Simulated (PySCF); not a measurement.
# CCl₃F: NMR shieldings, part 2 of 2

PySCF 2.14.0. Atoms count from 0.

## Step 6: NMR shieldings: PBE/pcSseg-1 in water, spin-free

The job: settings as JSON, then the geometry in Å.

```
{"job": {"xc": "PBE", "basis": {"default": "pcSseg-1"}, "rel": "sf", "solvent": "water", "kind": "hnmr"}, "charge": 0, "multiplicity": 1}
F      0.132129     0.655705    -1.233961
C      0.013648     0.027713    -0.071598
Cl     1.222264     0.672586     1.043688
Cl    -1.613070     0.307878     0.558031
Cl     0.279958    -1.699699    -0.332733
```

With the program's defaults for keys left out, this is: PBE/pcSseg-1 GIAO NMR shielding, spin-free X2C, Gaussian nuclei, IEF-PCM water.

What it wrote:

```text
spin-free SCF
coarse grid: 7048 points
cycle   1  E = -1521.5028530787  dE =  7.077e-01  |g| = 7.281e-01  |ddm| = 2.228e+00
cycle   2  E = -1521.0357314561  dE =  4.671e-01  |g| = 1.739e+00  |ddm| = 1.502e+00
cycle   3  E = -1521.6099546348  dE = -5.742e-01  |g| = 8.488e-02  |ddm| = 1.057e+00
cycle   4  E = -1521.6106696181  dE = -7.150e-04  |g| = 4.972e-02  |ddm| = 1.177e-01
cycle   5  E = -1521.6111808338  dE = -5.112e-04  |g| = 1.995e-02  |ddm| = 5.195e-02
cycle   6  E = -1521.6112454975  dE = -6.466e-05  |g| = 1.358e-03  |ddm| = 1.485e-02
cycle   7  E = -1521.6112458805  dE = -3.830e-07  |g| = 3.079e-04  |ddm| = 1.266e-03
final grid: 58056 points
cycle   8  E = -1521.6539074021  dE = -3.302e-05  |g| = 9.077e-03  |ddm| = 1.602e-02
cycle   9  E = -1521.6538652581  dE =  4.214e-05  |g| = 1.692e-02  |ddm| = 1.481e-02
cycle  10  E = -1521.6539199527  dE = -5.469e-05  |g| = 2.111e-03  |ddm| = 1.104e-02
cycle  11  E = -1521.6539205947  dE = -6.420e-07  |g| = 5.239e-04  |ddm| = 1.961e-03
cycle  12  E = -1521.6539206497  dE = -5.504e-08  |g| = 9.839e-05  |ddm| = 4.779e-04
cycle  13  E = -1521.6539206515  dE = -1.813e-09  |g| = 1.258e-05  |ddm| = 9.657e-05
converged SCF energy = -1521.6539206515
check of the scalar solution
cycle   1  E = -1521.6539206515  dE = -1.522e+03  |FDS-SDF| = 1.258e-05
cycle   2  E = -1521.6539206515  dE =  9.095e-12  |FDS-SDF| = 1.410e-05
converged, E = -1521.6539206515

Field gradients (au) and densities at the nuclei (bohr^-3)
atom        Vxx        Vyy        Vzz        centre      nuclear mean
  0 F     -1.5110    -1.5126     3.0236        407.233        407.232
  1 C     -0.0451    -0.0455     0.0906        114.406        114.406
  2 Cl    -2.1007    -2.1699     4.2706       2817.231       2817.179
  3 Cl    -2.1003    -2.1706     4.2709       2817.231       2817.179
  4 Cl    -2.1005    -2.1713     4.2718       2817.231       2817.179

Core orbital energies (eV)
atom   shell        mean    spread
  2 Cl 1s        -2749.808   0.000
  2 Cl 2s         -252.392   0.000
  2 Cl 3s          -21.452   0.000
  2 Cl 2p         -191.462   0.365
  3 Cl 1s        -2749.807   0.000
  3 Cl 2s         -252.391   0.000
  3 Cl 3s          -21.450   0.000
  3 Cl 2p         -191.461   0.365
  4 Cl 1s        -2749.806   0.000
  4 Cl 2s         -252.390   0.000
  4 Cl 3s          -21.447   0.000
  4 Cl 2p         -191.460   0.365

Shielding tensors (ppm)
atom      isotropic    diamagn.    paramagn.     s11        s22        s33       span
  0 F       145.42      471.33     -325.91     133.67     133.81     168.78      35.12
  1 C        29.78      238.37     -208.59      27.82      27.86      33.66       5.85
  2 Cl      340.56     1137.18     -796.62      22.98      76.99     921.72     898.74
  3 Cl      340.19     1137.19     -797.00      22.15      76.60     921.82     899.67
  4 Cl      339.69     1137.17     -797.48      21.16      75.72     922.19     901.02
```

Wall time 4.2 s (1 thread of Arm Neoverse V2, shared host); peak memory 0.62 GiB.

## Step 7: NMR shieldings: PBE/pcSseg-1 in dichloromethane, spin–orbit

The job: settings as JSON, then the geometry in Å.

```
{"job": {"xc": "PBE", "basis": {"default": "pcSseg-1"}, "rel": "so", "solvent": "dichloromethane", "kind": "hnmr"}, "charge": 0, "multiplicity": 1}
F      0.132129     0.655705    -1.233961
C      0.013648     0.027713    -0.071598
Cl     1.222264     0.672586     1.043688
Cl    -1.613070     0.307878     0.558031
Cl     0.279958    -1.699699    -0.332733
```

Method: PBE/pcSseg-1 GIAO NMR shielding, X2C with spin-orbit coupling, screened-nuclear two-electron part, Gaussian nuclei, IEF-PCM dichloromethane.

What it wrote:

```text
spin-free SCF
coarse grid: 7048 points
cycle   1  E = -1521.5025325376  dE =  7.080e-01  |g| = 7.292e-01  |ddm| = 2.229e+00
cycle   2  E = -1521.0291766895  dE =  4.734e-01  |g| = 1.749e+00  |ddm| = 1.511e+00
cycle   3  E = -1521.6096756087  dE = -5.805e-01  |g| = 8.727e-02  |ddm| = 1.069e+00
cycle   4  E = -1521.6104044786  dE = -7.289e-04  |g| = 5.254e-02  |ddm| = 1.213e-01
cycle   5  E = -1521.6109689695  dE = -5.645e-04  |g| = 2.140e-02  |ddm| = 5.522e-02
cycle   6  E = -1521.6110435506  dE = -7.458e-05  |g| = 1.384e-03  |ddm| = 1.595e-02
cycle   7  E = -1521.6110439499  dE = -3.993e-07  |g| = 3.166e-04  |ddm| = 1.328e-03
final grid: 58056 points
cycle   8  E = -1521.6537055154  dE = -3.298e-05  |g| = 9.090e-03  |ddm| = 1.601e-02
cycle   9  E = -1521.6536626993  dE =  4.282e-05  |g| = 1.702e-02  |ddm| = 1.490e-02
cycle  10  E = -1521.6537180902  dE = -5.539e-05  |g| = 2.125e-03  |ddm| = 1.116e-02
cycle  11  E = -1521.6537187406  dE = -6.504e-07  |g| = 5.582e-04  |ddm| = 2.015e-03
cycle  12  E = -1521.6537188034  dE = -6.280e-08  |g| = 9.665e-05  |ddm| = 5.043e-04
cycle  13  E = -1521.6537188052  dE = -1.754e-09  |g| = 1.273e-05  |ddm| = 9.706e-05
converged SCF energy = -1521.6537188052
two-component SCF
cycle   1  E = -1521.6521687383  dE = -1.522e+03  |FDS-SDF| = 2.688e-01
cycle   2  E = -1521.6540980346  dE = -1.929e-03  |FDS-SDF| = 1.594e-04
cycle   3  E = -1521.6540980219  dE =  1.275e-08  |FDS-SDF| = 2.671e-04
cycle   4  E = -1521.6540980377  dE = -1.577e-08  |FDS-SDF| = 5.008e-05
converged, E = -1521.6540980377

Field gradients (au) and densities at the nuclei (bohr^-3)
atom        Vxx        Vyy        Vzz        centre      nuclear mean
  0 F     -1.5112    -1.5127     3.0239        407.234        407.233
  1 C     -0.0449    -0.0453     0.0901        114.406        114.406
  2 Cl    -2.1005    -2.1701     4.2706       2817.214       2817.162
  3 Cl    -2.1001    -2.1708     4.2709       2817.214       2817.162
  4 Cl    -2.1003    -2.1716     4.2719       2817.214       2817.163

Core orbital energies (eV)
atom   shell        mean    spread
  2 Cl 1s        -2749.813   0.000
  2 Cl 2s         -252.397   0.000
  2 Cl 3s          -21.457   0.000
  2 Cl 2p1/2      -192.579   0.000
  2 Cl 2p3/2      -190.913   0.224
  3 Cl 1s        -2749.812   0.000
  3 Cl 2s         -252.396   0.000
  3 Cl 3s          -21.456   0.000
  3 Cl 2p1/2      -192.577   0.000
  3 Cl 2p3/2      -190.911   0.224
  4 Cl 1s        -2749.811   0.000
  4 Cl 2s         -252.395   0.000
  4 Cl 3s          -21.453   0.000
  4 Cl 2p1/2      -192.576   0.000
  4 Cl 2p3/2      -190.910   0.224

Shielding tensors (ppm)
atom      isotropic    diamagn.    paramagn.     s11        s22        s33       span
  0 F       147.54      471.26     -323.73     137.41     137.55     167.65      30.23
  1 C        49.50      238.57     -189.06      43.23      43.27      62.00      18.77
  2 Cl      331.45     1119.58     -788.13      21.45      75.35     897.53     876.08
  3 Cl      331.08     1119.59     -788.50      20.63      74.99     897.62     876.99
  4 Cl      330.57     1119.57     -788.99      19.64      74.11     897.98     878.34
```

Wall time 10 s (1 thread of Arm Neoverse V2, shared host); peak memory 0.62 GiB.

In short:

| quantity | value |
| --- | --- |
| energy from spin-orbit coupling | -0.0004 Eh |

## Step 8: NMR shieldings: PBE/pcSseg-1 in dichloromethane, spin-free

The job: settings as JSON, then the geometry in Å.

```
{"job": {"xc": "PBE", "basis": {"default": "pcSseg-1"}, "rel": "sf", "solvent": "dichloromethane", "kind": "hnmr"}, "charge": 0, "multiplicity": 1}
F      0.132129     0.655705    -1.233961
C      0.013648     0.027713    -0.071598
Cl     1.222264     0.672586     1.043688
Cl    -1.613070     0.307878     0.558031
Cl     0.279958    -1.699699    -0.332733
```

Method: PBE/pcSseg-1 GIAO NMR shielding, spin-free X2C, Gaussian nuclei, IEF-PCM dichloromethane.

What it wrote:

```text
spin-free SCF
coarse grid: 7048 points
cycle   1  E = -1521.5025325376  dE =  7.080e-01  |g| = 7.292e-01  |ddm| = 2.229e+00
cycle   2  E = -1521.0291766895  dE =  4.734e-01  |g| = 1.749e+00  |ddm| = 1.511e+00
cycle   3  E = -1521.6096756087  dE = -5.805e-01  |g| = 8.727e-02  |ddm| = 1.069e+00
cycle   4  E = -1521.6104044786  dE = -7.289e-04  |g| = 5.254e-02  |ddm| = 1.213e-01
cycle   5  E = -1521.6109689695  dE = -5.645e-04  |g| = 2.140e-02  |ddm| = 5.522e-02
cycle   6  E = -1521.6110435506  dE = -7.458e-05  |g| = 1.384e-03  |ddm| = 1.595e-02
cycle   7  E = -1521.6110439499  dE = -3.993e-07  |g| = 3.166e-04  |ddm| = 1.328e-03
final grid: 58056 points
cycle   8  E = -1521.6537055154  dE = -3.298e-05  |g| = 9.090e-03  |ddm| = 1.601e-02
cycle   9  E = -1521.6536626993  dE =  4.282e-05  |g| = 1.702e-02  |ddm| = 1.490e-02
cycle  10  E = -1521.6537180902  dE = -5.539e-05  |g| = 2.125e-03  |ddm| = 1.116e-02
cycle  11  E = -1521.6537187406  dE = -6.504e-07  |g| = 5.582e-04  |ddm| = 2.015e-03
cycle  12  E = -1521.6537188034  dE = -6.280e-08  |g| = 9.665e-05  |ddm| = 5.043e-04
cycle  13  E = -1521.6537188052  dE = -1.754e-09  |g| = 1.273e-05  |ddm| = 9.706e-05
converged SCF energy = -1521.6537188052
check of the scalar solution
cycle   1  E = -1521.6537188052  dE = -1.522e+03  |FDS-SDF| = 1.273e-05
cycle   2  E = -1521.6537188052  dE =  8.640e-12  |FDS-SDF| = 1.447e-05
converged, E = -1521.6537188052

Field gradients (au) and densities at the nuclei (bohr^-3)
atom        Vxx        Vyy        Vzz        centre      nuclear mean
  0 F     -1.5113    -1.5128     3.0240        407.234        407.233
  1 C     -0.0449    -0.0452     0.0901        114.406        114.406
  2 Cl    -2.1009    -2.1705     4.2714       2817.230       2817.178
  3 Cl    -2.1005    -2.1712     4.2717       2817.230       2817.178
  4 Cl    -2.1007    -2.1720     4.2726       2817.230       2817.179

Core orbital energies (eV)
atom   shell        mean    spread
  2 Cl 1s        -2749.812   0.000
  2 Cl 2s         -252.397   0.000
  2 Cl 3s          -21.457   0.000
  2 Cl 2p         -191.467   0.365
  3 Cl 1s        -2749.811   0.000
  3 Cl 2s         -252.396   0.000
  3 Cl 3s          -21.456   0.000
  3 Cl 2p         -191.466   0.365
  4 Cl 1s        -2749.810   0.000
  4 Cl 2s         -252.395   0.000
  4 Cl 3s          -21.453   0.000
  4 Cl 2p         -191.465   0.365

Shielding tensors (ppm)
atom      isotropic    diamagn.    paramagn.     s11        s22        s33       span
  0 F       144.95      471.31     -326.37     133.21     133.34     168.29      35.09
  1 C        29.75      238.35     -208.59      27.79      27.84      33.62       5.83
  2 Cl      340.29     1137.19     -796.90      22.61      76.92     921.34     898.73
  3 Cl      339.92     1137.19     -797.28      21.78      76.54     921.43     899.65
  4 Cl      339.40     1137.17     -797.78      20.76      75.63     921.80     901.03
```

Run time: 4.2 s. Hardware: 1 thread of Arm Neoverse V2, shared host; peak memory 0.62 GiB.

## Step 9: Shieldings side by side

| run | C1 | Cl4 | Cl2 | Cl3 | F0 | time |
| --- | --- | --- | --- | --- | --- | --- |
| step 3, PBE/pcSseg-1, spin–orbit | 49.4 | 329.4 | 330.3 | 329.9 | 145.0 | 10 s |
| step 4, PBE/pcSseg-1, spin-free | 29.6 | 338.1 | 339.0 | 338.7 | 142.4 | 4.1 s |
| step 5, PBE/pcSseg-1 in water, spin–orbit | 49.5 | 330.9 | 331.7 | 331.3 | 148.0 | 10 s |
| step 6, PBE/pcSseg-1 in water, spin-free | 29.8 | 339.7 | 340.6 | 340.2 | 145.4 | 4.2 s |
| step 7, PBE/pcSseg-1 in dichloromethane, spin–orbit | 49.5 | 330.6 | 331.4 | 331.1 | 147.5 | 10 s |
| step 8, PBE/pcSseg-1 in dichloromethane, spin-free | 29.8 | 339.4 | 340.3 | 339.9 | 144.9 | 4.2 s |

## Step 10: Results

What follows sums up all 2 parts.

| quantity | value |
| --- | --- |
| point group | C3v |
| rotational constants (main isotopes) | 2.46, 2.46, 1.72 GHz |
| energy from spin-orbit coupling (step 3, PBE/pcSseg-1, spin–orbit) | -0.0004 Eh |
| shieldings (step 3, PBE/pcSseg-1, spin–orbit) | F0 145.0, C1 49.4, Cl2 330.3, Cl3 329.9, Cl4 329.4 ppm |
| shieldings (step 4, PBE/pcSseg-1, spin-free) | F0 142.4, C1 29.6, Cl2 339.0, Cl3 338.7, Cl4 338.1 ppm |
| energy from spin-orbit coupling (step 5, PBE/pcSseg-1 in water, spin–orbit) | -0.0004 Eh |
| shieldings (step 5, PBE/pcSseg-1 in water, spin–orbit) | F0 148.0, C1 49.5, Cl2 331.7, Cl3 331.3, Cl4 330.9 ppm |
| shieldings (step 6, PBE/pcSseg-1 in water, spin-free) | F0 145.4, C1 29.8, Cl2 340.6, Cl3 340.2, Cl4 339.7 ppm |
| energy from spin-orbit coupling (step 7, PBE/pcSseg-1 in dichloromethane, spin–orbit) | -0.0004 Eh |
| shieldings (step 7, PBE/pcSseg-1 in dichloromethane, spin–orbit) | F0 147.5, C1 49.5, Cl2 331.4, Cl3 331.1, Cl4 330.6 ppm |
| shieldings (step 8, PBE/pcSseg-1 in dichloromethane, spin-free) | F0 144.9, C1 29.8, Cl2 340.3, Cl3 339.9, Cl4 339.4 ppm |

Over 6 steps the energy fell by 0.034 eV; of the close pairs, C1–Cl3 changed most, 1.805 to 1.767 Å. C1 moves most between the runs, by 20 ppm; the labels say what changes from run to run.
